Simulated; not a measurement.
C3H5NO can be A, `CC(O)C#N`, or B, `CCOC#N`.

Isolated molecules relaxed with PBE0-D4/def2-TZVP; ΔE leaves out vibrations. CBS: MP2 limit from def2 TZ/QZ plus the TZ coupled-cluster correction, frozen cores. Functionals use def2-TZVPP. B3LYP here is the variant with VWN-RPA as its local correlation; programs differ in this. One conformer a species, not always the lowest.

A:

```xyz
10

C     0.474    0.880   -0.648
C    -0.340   -0.244   -0.039
O     0.206   -1.464   -0.479
C    -0.338   -0.163    1.431
N    -0.352   -0.121    2.580
H     0.079    1.849   -0.343
H     1.514    0.802   -0.328
H     0.429    0.799   -1.734
H    -1.388   -0.147   -0.356
H    -0.284   -2.192   -0.084
```

B:

```xyz
10

C    -0.6155    0.0477    0.9445
C    -0.4859   -0.4230   -0.4771
O     0.3188    0.4952   -1.2762
C     1.5477    0.5801   -0.9299
N     2.6622    0.6757   -0.6410
H    -1.2379   -0.6562    1.5014
H    -1.0827    1.0326    0.9895
H     0.3601    0.0961    1.4328
H    -0.0258   -1.4113   -0.5452
H    -1.4411   -0.4368   -0.9989
```

(1) Which is lower in electronic energy at CCSD(T)/CBS, and by how much? (Best estimate.)

(2) Give E(B) − E(A) in kcal/mol with HF/def2-TZVPP, PBE0-D4, B3LYP, MP2/def2-TZVPP, CCSD(T)/def2-SVP, ωB97M-V, B3LYP-D4. (Estimate.)

(3) Does the order hold for the free energy at 298.15 K (harmonic terms from PBE0-D4)? (An estimate is asked.)

Largest T1 diagnostic: 0.013.

Results:

(1) The calculation gave: A, by 14.0 kcal/mol.

(2) The program gave: HF/def2-TZVPP 12.2, PBE0-D4 11.4, B3LYP 10.9, MP2/def2-TZVPP 14.1, CCSD(T)/def2-SVP 12.0, ωB97M-V 12.8, B3LYP-D4 11.0. None reverses the order clearly.

(3) The program gave: Yes: G(B) − G(A) = +13.9 kcal/mol, for one conformer each.

In def2-TZVPP, CCSD(T) changes the Hartree–Fock value by +1.3 kcal/mol (the triples alone add −0.3 kcal/mol) and MP2 changes it by +1.9 kcal/mol. Leaving LDA and LC-ωPBE aside and taking each functional with its dispersion term where it has one, the values, not all of them listed here, spread over 2.7 kcal/mol, from BLYP-D4 to ωB97M-V.

Wall times of runs on species here (10 atoms): BLYP-D4/def2-TZVPP single point (2 runs), 1 to 2.8 s each; PBE0-D4/def2-TZVPP single point (2 runs), 1.3 to 3.4 s each; CCSD(T)/def2-SVP single point (2 runs), 2.3 to 6.5 s each; B97M-V/def2-TZVPP single point (2 runs), 3.4 to 13 s each; PBE0-D4/def2-TZVP relaxation (2 runs), 11 to 33 s each; PBE0-D4/def2-TZVP vibrational analysis (2 runs), 64 s to 3 min each. They ran on 2 threads of AMD EPYC 9R45 or Arm Neoverse V1. The hosts were shared, and the program was a development build.
